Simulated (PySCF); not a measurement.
# doublet BH3O+ at 5 levels

We compute a comparison of 5 runs (U-r2SCAN/STO-6G, UB3LYP/STO-6G, UPBE/STO-6G, UCISD/STO-6G, ROCCSD(T)/STO-6G) of doublet BH3O+. The job is set up through a Python script.

Program for the calculation: PySCF 2.14.0.

11 further runs of the same task are left out: 11 set aside as unsound or not needed.

## (1) The molecule

BH3O+: 5 atoms, total charge +1, spin state doublet. As SMILES of the parent species, `[H]B([H])O`. Geometry: relaxed at GFN2-xTB. That shape belongs to the parent species and isn't relaxed for this state.

Bond lengths: B1–O4 1.325 Å, B1–H2 1.172 Å, B1–H3 1.182 Å, O4–H5 0.958 Å. Angles: B1–O4–H5 117.9°, H2–B1–O4 115.8°, H3–B1–O4 122.8°, H2–B1–H3 121.4°.

## (2) A single-point energy at U-r2SCAN/STO-6G (run 1)

File mol.xyz:

```xyz
5

B      0.270970     0.302480    -0.108500
H      1.403550     0.390040    -0.395610
H     -0.432910     1.251360    -0.080700
O     -0.159420    -0.918700     0.174490
H     -1.082200    -1.025180     0.410320
```

File input.py:

```python
from pyscf import gto, dft

mol = gto.M(
    atom='mol.xyz',
    charge=1,
    spin=1,
    basis='sto-6g',
    max_memory=1860,
    verbose=4,
)

myscf = dft.UKS(mol, xc='r2scan')
myscf.grids.level = 5
myscf.conv_tol = 1e-10
myscf.kernel()
if not myscf.converged:
    myscf = myscf.newton().run(myscf.mo_coeff, myscf.mo_occ)

e_final = myscf.e_tot
print(f'total energy: {e_final:.8f} hartree')
```

Run with:

```
OMP_NUM_THREADS=1 python input.py
```

Standard output:

```text
PySCF version 2.14.0

[... 102 lines left out ...]
converged SCF energy = -101.097493045735  <S^2> = 0.75522462  2S+1 = 2.0052178
total energy: -101.09749305 hartree
```

Run time: 5.4 s. Hardware: 1 thread of Arm Neoverse V2, shared host; peak memory 0.19 GiB.

## (3) A single-point energy at UB3LYP/STO-6G (run 2)

File run.py:

```python
from pyscf import gto, dft

system = gto.M(
    atom=[
    ('B', (0.270970, 0.302480, -0.108500)),
    ('H', (1.403550, 0.390040, -0.395610)),
    ('H', (-0.432910, 1.251360, -0.080700)),
    ('O', (-0.159420, -0.918700, 0.174490)),
    ('H', (-1.082200, -1.025180, 0.410320)),
],
    charge=1,
    spin=1,
    verbose=3,
    basis='sto-6g',
    max_memory=1860,
)

calc0 = dft.UKS(system)
calc0.xc = 'b3lyp'
calc0.conv_tol = 1e-10
calc0.grids.level = 5
calc0.kernel()
if not calc0.converged:
    calc0 = calc0.newton().run(calc0.mo_coeff, calc0.mo_occ)

energy = calc0.e_tot
print('Final energy', energy)
```

Run with:

```
OMP_NUM_THREADS=1 python run.py
```

Standard output:

```text
converged SCF energy = -101.140667981099  <S^2> = 0.75426448  2S+1 = 2.0042599
Final energy -101.14066798109882
```

It took 3.9 s on 1 thread of Arm Neoverse V2, shared host; peak memory 0.18 GiB.

Runs 3 to 4 aren't shown in full; the table further down has their settings and results.

## (4) The energy at ROCCSD(T)/STO-6G (run 5)

File job.py:

```python
from pyscf import gto, scf, cc

system = gto.M(
    atom='''
B      0.512059     0.571604    -0.205035
H      2.652325     0.737069    -0.747595
H     -0.818081     2.364728    -0.152501
O     -0.301260    -1.736091     0.329738
H     -2.045062    -1.937309     0.775392
''',
    max_memory=1860,
    charge=1,
    spin=1,
    basis='sto-6g',
    verbose=3,
    unit='bohr',
)

myscf = scf.ROHF(system)
myscf.conv_tol = 1e-10
myscf.kernel()
if not myscf.converged:
    myscf = myscf.newton().run(myscf.mo_coeff, myscf.mo_occ)

mycc = cc.CCSD(myscf, frozen=2)
mycc.kernel()
e_t = mycc.ccsd_t()
energy = mycc.e_tot + e_t
print('E(%s) = %.9f' % ('CCSD(T)', energy))
```

Run with:

```
OMP_NUM_THREADS=1 python job.py
```

Standard output:

```text
converged SCF energy = -100.597249284545

WARN: RCCSD method does not support ROHF method. ROHF object is converted to UHF object and UCCSD method is called.

E(UCCSD) = -100.704041266931  E_corr = -0.1067919823860948
UCCSD(T) correction = -0.00294691101356888
E(CCSD(T)) = -100.706988178
```

It took 0.85 s on 1 thread of Arm Neoverse V2, shared host; peak memory 0.12 GiB.

## (5) The series

```csv
run,level,integration grid,frozen core orbitals,energy (Eh),HOMO energy (eV),LUMO energy (eV),⟨S²⟩,wall time
1,U-r2SCAN/STO-6G,5,–,-101.097493,-16.82,-14.80,0.755,5.4 s
2,UB3LYP/STO-6G,5,–,-101.140668,-17.75,-14.16,0.754,3.9 s
3,UPBE/STO-6G,5,–,-101.016420,-16.31,-14.89,0.752,3.6 s
4,UCISD/STO-6G,–,2,-100.696898,-20.96,-7.82,0.761,0.68 s
5,ROCCSD(T)/STO-6G,–,2,-100.706988,–,–,0.750,0.85 s
```

## (6) Outcome

```
                                          quantity          value
                               run 5: total energy  -100.70699 Eh
run 5: correlation energy (2 core orbitals frozen)     -109.7 mEh
                             run 5: (T) correction      -2.95 mEh
          run 5: ⟨S²⟩ of the reference determinant          0.750
                              run 5: T1 diagnostic          0.073
```

Totals of different functionals can't be ranked against each other. In run 5 the T1 diagnostic is large, so a single reference may not serve. In runs 1, 2, 3, 4, 5 the basis is minimal, so the values are rough. All runs together took 14 s, the longest 5.4 s.
